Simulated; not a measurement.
**Litharge PbO**

All values below come from PBE-D4 (PAW).

Cell: relaxed at this level. In the relaxed geometry a distance lies near a switch of the D4 dispersion term, which can move the cell.

```json
{
 "interlayer_binding_energy": "24.8 meV/Å²",
 "layer_repeat_distance": "4.954 Å",
 "gap_between_the_layers": "2.582 Å"
}
```

Spin–orbit coupling is not included.

Computed values are for the static lattice.
